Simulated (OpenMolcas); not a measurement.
# HNO3 (nitric acid): a chain of runs

Wanted: a single-point energy (singlet HNO3, HF/6-31G**), then the energy (singlet HNO3, CASSCF(2,2)/6-31G**), then the energy (singlet HNO3, CASPT2(2,2)/6-31G**), then a single-point energy (singlet HNO3, CASPT2(2,2)/6-31G**) of HNO3. 

The results are computed with OpenMolcas 26.06.

## Step 1: The structure to begin with

HNO3 has 5 atoms, charge 0, and is taken as a singlet. SMILES: `O=[N+]([O-])O`. Geometry: relaxed at PBE0-D4/def2-TZVP. This is one conformer, not always the lowest.

Bond lengths: O1–N2 1.186 Å, N2–O3 1.201 Å, N2–O4 1.385 Å, O4–H5 0.970 Å. Angles: O1–N2–O3 130.2°, O1–N2–O4 114.2°, O3–N2–O4 115.7°, N2–O4–H5 103.1°.

## Step 2: A single-point energy at HF/6-31G(d,p) (Cartesian functions) (run 1)

The input, coord.xyz:

```xyz
5

O      1.317870    -0.315800     0.746500
N      0.253090    -0.279730     0.226190
O     -0.596440    -1.123960     0.141450
O     -0.044080     0.932950    -0.373960
H     -0.930440     0.786540    -0.740170
```

The input, step1.inp:

```
&GATEWAY
 Coord=coord.xyz
 Basis=6-31G**
 Group=NoSym

&SEWARD

&SCF
 PrOrbitals=1 1
```

The run is started by

```bash
$ export MOLCAS_MEM=1860
$ pymolcas step1.inp > step1.log
```

The program printed:

```text
--- Start Module: gateway ---
[...]
--- Stop Module: gateway /rc=_RC_ALL_IS_WELL_ ---
--- Start Module: seward ---
[...]
      Basis functions           65
--- Stop Module: seward /rc=_RC_ALL_IS_WELL_ ---
[...]
--- Start Module: scf ---
[...]
       Convergence after  13 Iterations
[...]
::    Total SCF energy                               -279.4474647255
[...]
      Total spin, S                                     0.0000000000
[...]
      Total electronic charge=   32.000000
      Total            charge=   -0.000000
[...]
      Dipole Moment (debye):
      Origin of the operator (angstrom)=    0.2134   -0.1783    0.1689
                   X= -1.9062E+00               Y=  1.3217E+00               Z= -1.4069E+00           Total=  2.7129E+00
      Quadrupole Moment (debye*angstrom):
[...]
--- Stop Module: scf /rc=_RC_ALL_IS_WELL_ ---
[...]
```

Run time: 3.3 s. Hardware: 1 thread of Arm Neoverse V1, shared host; peak memory 0.4 GiB.

## Step 3: The energy at CASSCF(2,2)/6-31G(d,p) (Cartesian functions) (run 2)

coord.xyz is that of step 2.

The input, step2.input:

```
&GATEWAY
 Coord=coord.xyz
 Basis=6-31G**
 Group=NoSym

&SEWARD

&RASSCF
 FileOrb=$CurrDir/step1.ScfOrb
 Spin=1
 Nactel=2 0 0
 Inactive=15
 Ras2=2
 OrbListing=Nothing
 OrbAppear=Compact
```

The run is started by

```bash
$ export MOLCAS_MEM=1860
$ pymolcas step2.input > step2.log
```

The program printed:

```text
--- Start Module: gateway ---
[...]
--- Stop Module: gateway /rc=_RC_ALL_IS_WELL_ ---
--- Start Module: seward ---
[...]
      Basis functions           65
--- Stop Module: seward /rc=_RC_ALL_IS_WELL_ ---
[...]
--- Start Module: rasscf ---
[...]
      Number of active orbitals                  2
[...]
      Spin quantum number                      0.0
[...]
      Active orbitals                            2
[...]
      Number of CSFs                             3
[...]
      Number of root(s) required                 1
[...]
      Convergence after 30 iterations
[...]
      printout of CI-coefficients larger than  0.05 for root  1
      energy=    -279.481299
      conf/sym  11     Coeff  Weight
             1  20   0.97682 0.95417
             3  02  -0.21408 0.04583
      Natural orbitals and occupation numbers for root  1
      sym 1:   1.908341   0.091659
      ************************************************************************************************************************
      *                                                    Final results                                                     *
[...]
::    RASSCF root number  1 Total energy:   -279.48129865
[...]
      Total electronic charge=   32.000000
      Total            charge=   -0.000000
[...]
      Dipole Moment (debye):
      Origin of the operator (angstrom)=    0.2134   -0.1783    0.1689
                   X= -1.5259E+00               Y=  1.1417E+00               Z= -1.1578E+00           Total=  2.2299E+00
      Quadrupole Moment (debye*angstrom):
[...]
--- Stop Module: rasscf /rc=_RC_ALL_IS_WELL_ ---
[...]
```

Wall time 6.3 s (1 thread of Arm Neoverse V1, shared host); peak memory 0.4 GiB.

Run 3 isn't shown in full; the table further down has it.

## Step 4: The distorted shape: a single-point energy at CASPT2(2,2)/6-31G(d,p) (Cartesian functions, ipea shift 0.25 Eh, pt2 variant SS) (run 4)

The input, step4.inp:

```
&GATEWAY
Coord
5
angstrom
O        1.761035      -0.242597       0.929599
N        0.696255      -0.206527       0.409289
O       -0.153275      -1.050757       0.324549
O        0.399085       1.006153      -0.190861
H       -0.930440       0.786540      -0.740170
Basis=6-31G**
Group=NoSym
&SEWARD
&RASSCF
FileOrb=$CurrDir/step2.RasOrb
Spin=1
Nactel=2 0 0
Inactive=15
Ras2=2
OrbListing=Nothing
OrbAppear=Compact
&CASPT2
Imaginary=0.2
```

The run is started by

```bash
$ export MOLCAS_MEM=1860
$ pymolcas step4.inp > step4.log
```

The program printed:

```text
--- Start Module: gateway ---
[...]
--- Stop Module: gateway /rc=_RC_ALL_IS_WELL_ ---
[...]
      Basis functions           65
[...]
--- Start Module: rasscf ---
[...]
      Number of active orbitals                  2
[...]
      Spin quantum number                      0.0
[...]
      Active orbitals                            2
[...]
      Number of CSFs                             3
[...]
      Number of root(s) required                 1
[...]
      Convergence after 20 iterations
[...]
      printout of CI-coefficients larger than  0.05 for root  1
      energy=    -279.374653
      conf/sym  11     Coeff  Weight
             1  20   0.97837 0.95720
             3  02  -0.20688 0.04280
      Natural orbitals and occupation numbers for root  1
      sym 1:   1.914399   0.085601
      ************************************************************************************************************************
      *                                                    Final results                                                     *
[...]
::    RASSCF root number  1 Total energy:   -279.37465258
[...]
      Total electronic charge=   32.000000
      Total            charge=   -0.000000
[...]
      Dipole Moment (debye):
      Origin of the operator (angstrom)=    0.6494   -0.1062    0.3491
                   X= -2.3022E+00               Y=  1.1744E+00               Z= -1.5394E+00           Total=  3.0082E+00
      Quadrupole Moment (debye*angstrom):
[...]
--- Stop Module: rasscf /rc=_RC_ALL_IS_WELL_ ---
[...]
--- Start Module: caspt2 ---
[...]
      E2 (Variational):          -0.7063178496
      Total energy:            -280.0809704325
[...]
      Reference weight:           0.82718
[...]
::    CASPT2 Root  1     Total energy:   -280.08097043
[...]
--- Stop Module: caspt2 /rc=_RC_ALL_IS_WELL_ ---
[...]
```

Run time: 5.7 s. Hardware: 1 thread of Arm Neoverse V1, shared host; peak memory 0.4 GiB.

## Step 5: Overview of the runs

```
run                                                                          level      active rule  inactive       partner  energy (Eh)  dipole moment (D) of the reference  wall time
  1                                               HF/6-31G** (Cartesian functions)                –         –          base  -279.447465                                2.71      3.3 s
  2                                      CASSCF(2,2)/6-31G** (Cartesian functions)  frontier window        15          base  -279.481299                                2.23      6.3 s
  3  CASPT2(2,2)/6-31G** (Cartesian functions, ipea shift 0.25 Eh, pt2 variant SS)  frontier window        15          base  -280.165038                                2.23      3.9 s
  4  CASPT2(2,2)/6-31G** (Cartesian functions, ipea shift 0.25 Eh, pt2 variant SS)  frontier window        15  O4–H5 1.46 Å            –                                   –      5.7 s
```

## Step 6: Outcome

```
                                                  quantity          value
                  run 3, CASPT2(2,2)/6-31G**: total energy  -280.16504 Eh
run 3, CASPT2(2,2)/6-31G**: dipole moment (CASSCF density)         2.23 D
```

In words: Below the HF energy at the same shape and in the same basis (6-31G**): CASSCF(2,2) -33.8 mEh; CASPT2(2,2) -717.6 mEh. Active-space methods hold only the correlation inside their space unless a perturbation or CI step follows. All runs together took 19 s, the longest 6.3 s. 1 of the 4 runs ended normally but are set aside, since settings or state are in doubt.
